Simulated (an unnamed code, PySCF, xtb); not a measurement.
Potential energy surface of CH₂, singlet (an excited state: the ground state is a triplet): symmetric bend, bond length relaxed. Scanned: H-C-H angle. Other coordinates (C-H bond length) were minimised at PBE0/def2-TZVP.

- RKS-B3LYP/6-31G* = restricted B3LYP/6-31G*, spherical d (PySCF)
- RHF/LANL2DZ = restricted Hartree-Fock/LANL2DZ (PySCF)
- GFN1-xTB (xtb)
- CCSD(T)/aug-cc-pVQZ = CCSD(T) on RHF/aug-cc-pVQZ, frozen core (unnamed code)

Towards 180° the two non-bonding orbitals on carbon become degenerate and the singlet becomes one component of a ¹Δg state, which needs two configurations of equal weight. A single closed-shell determinant describes this poorly, so near linearity CCSD(T) on RHF is itself unreliable, and differences from it there do not measure accuracy.

Energies relative to the lowest point of each profile, in kJ/mol; the last columns give the difference from CCSD(T):

| a / ° | RKS-B3LYP/6-31G* | RHF/LANL2DZ | GFN1-xTB | CCSD(T)/aug-cc-pVQZ | RKS-B3LYP/6-31G* − CCSD(T)/aug-cc-pVQZ | RHF/LANL2DZ − CCSD(T)/aug-cc-pVQZ | GFN1-xTB − CCSD(T)/aug-cc-pVQZ |
|---|---|---|---|---|---|---|---|
| 180 | 148.5 | 116.9 | 104.8 | 128.4 | 20.1 | -11.5 | -23.6 |
| 169.60 | 142.6 | 111.9 | 102.2 | 123.4 | 19.2 | -11.5 | -21.2 |
| 161.60 | 130.5 | 101.5 | 93.7 | 112.8 | 17.7 | -11.3 | -19.1 |
| 153.60 | 112.9 | 86.2 | 78.8 | 97.1 | 15.9 | -10.8 | -18.3 |
| 145.60 | 91.5 | 67.5 | 60.7 | 77.7 | 13.8 | -10.2 | -17.0 |
| 137.60 | 68.2 | 47.5 | 42.2 | 56.8 | 11.4 | -9.3 | -14.7 |
| 129.60 | 45.4 | 28.6 | 25.3 | 36.7 | 8.7 | -8.1 | -11.5 |
| 121.60 | 25.4 | 13.1 | 11.6 | 19.4 | 5.9 | -6.3 | -7.8 |
| 113.60 | 10.1 | 3.0 | 2.8 | 6.7 | 3.4 | -3.7 | -3.9 |
| 105.60 | 1.2 | 0.0 | 0.0 | 0.0 | 1.2 | 0.0 | 0.0 |
| 97.60 | 0.0 | 5.6 | 4.5 | 0.4 | -0.4 | 5.2 | 4.0 |
| 89.60 | 7.7 | 20.8 | 17.4 | 8.9 | -1.3 | 11.9 | 8.4 |
| 81.60 | 25.1 | 46.5 | 40.0 | 26.3 | -1.2 | 20.2 | 13.7 |
| 73.60 | 52.9 | 82.8 | 73.7 | 53.0 | -0.2 | 29.8 | 20.7 |
| 65.60 | 91.3 | 129.5 | 119.6 | 89.4 | 1.9 | 40.1 | 30.2 |
| 60 | 124.5 | 167.7 | 159.5 | 120.5 | 3.9 | 47.2 | 39.0 |

RKS-B3LYP/6-31G* is furthest from CCSD(T)/aug-cc-pVQZ at 180 (20.1 kJ/mol, above); its mean absolute difference over the points is 7.9 kJ/mol.

RHF/LANL2DZ is furthest from CCSD(T)/aug-cc-pVQZ at 60 (47.2 kJ/mol, above); its mean absolute difference over the points is 14.8 kJ/mol.

GFN1-xTB is furthest from CCSD(T)/aug-cc-pVQZ at 60 (39.0 kJ/mol, above); its mean absolute difference over the points is 15.8 kJ/mol.
